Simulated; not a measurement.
Isolated molecules relaxed with PBE0-D4/def2-TZVP; ΔE leaves out vibrations. CCSD(T)/CBS is the MP2 limit (def2-TZVPP, def2-QZVPP) plus CCSD(T) − MP2 in def2-TZVPP, frozen cores. This one scheme is used for every species. DFT in def2-TZVPP. B3LYP here is the variant with VWN-RPA as its local correlation; programs differ in this. One conformer a species, not always the lowest.

`CCCOCF` + `C#N` → `N#CCOCF` + `CC`  (formal exchange of groups at a C–C bond)

`CCCOCF`:

Z-matrix (Å, degrees):
```
C
C 1 1.519
H 1 1.094 2 111.4
H 1 1.094 2 111.4 3 -120.1
H 1 1.091 2 111.1 3 119.9
C 2 1.515 1 111.3 3 60.7
H 2 1.092 1 110.5 3 -61.1
H 2 1.094 1 110.4 3 -178.9
O 6 1.421 2 113.3 1 175.4
H 6 1.099 2 110.5 1 -61.4
H 6 1.094 2 110.0 1 57.3
C 9 1.359 6 116.0 2 91.3
F 12 1.387 9 112.0 6 -74.7
H 12 1.099 9 112.1 6 44.3
H 12 1.091 9 107.7 6 167.7
```

`C#N`:

```xyz
3

C    -0.025    0.003    0.003
N     1.101   -0.131   -0.155
H    -1.076    0.128    0.152
```

`N#CCOCF`:

Cartesian coordinates in Å:
```
N 1.214 2.608 1.463
C 0.883 1.580 1.074
C 0.480 0.256 0.617
O -0.201 0.380 -0.611
C -0.825 -0.777 -1.005
F 0.096 -1.750 -1.319
H -0.166 -0.197 1.381
H 1.374 -0.369 0.513
H -1.396 -0.540 -1.903
H -1.460 -1.190 -0.210
```

`CC`:

```xyz
8

C    -0.119    0.267   -0.701
C     0.119   -0.267    0.701
H    -1.167    0.166   -0.993
H     0.142    1.325   -0.774
H     0.480   -0.271   -1.439
H     1.167   -0.166    0.993
H    -0.142   -1.325    0.774
H    -0.480    0.271    1.439
```

Task: Is it downhill or uphill in electronic energy at CCSD(T)/CBS, and by how much? (Estimate.)

Result: The calculation gave: Nearly level: ΔE = -0.5 kcal/mol.

Task: What do these levels give: PBE-D4, r2SCAN-D4, B3LYP-D4, ωB97X-V, PBE, PBE0, B3LYP, HF/def2-TZVPP, CCSD/def2-TZVPP, CCSD(T)/def2-TZVPP, SCS-MP2/def2-QZVPP, HF/CBS(def2)? (Estimate.)

Result: The calculation gave: PBE-D4 -3.0, r2SCAN-D4 -2.7, B3LYP-D4 -2.6, ωB97X-V -1.7, PBE -3.8, PBE0 -3.6, B3LYP -3.8, HF/def2-TZVPP -3.7, CCSD/def2-TZVPP -1.3, CCSD(T)/def2-TZVPP -1.0, SCS-MP2/def2-QZVPP -1.2, HF/CBS(def2) -3.7 kcal/mol.

Largest T1 diagnostic among the species: 0.014.

The D4 term adds +1.3 kcal/mol with B3LYP and +0.7 kcal/mol with PBE0; it sums over pairs of atoms, weighted by their polarisabilities, and B3LYP, whose exchange is more repulsive, gets the larger term. In def2-TZVPP, CCSD(T) changes the Hartree–Fock value by +2.8 kcal/mol (the triples alone add +0.3 kcal/mol) and MP2 changes it by +2.6 kcal/mol.

Wall-clock times of runs on species here (3 to 15 atoms): PBE-D4/def2-TZVPP single point (4 runs), 0.35 to 2.9 s each on 2 to 4 threads, plus one NVIDIA H100 GPU for one of the runs; r2SCAN-D4/def2-TZVPP single point (4 runs), 0.6 to 3.5 s each on 2 to 4 threads, plus one NVIDIA H100 GPU for one of the runs; MP2/def2-QZVPP single point (2 runs), 5 to 17 s each on 2 to 4 threads, plus one NVIDIA H100 GPU for one of the runs; CCSD(T)/def2-QZVPP single point (2 runs), 3.6 s to 4.8 min each on 2 threads. They ran on AMD EPYC 7R13 or Arm Neoverse V2 (where recorded). Some hosts and some GPUs were shared, so the times are rough. The program was a development build.
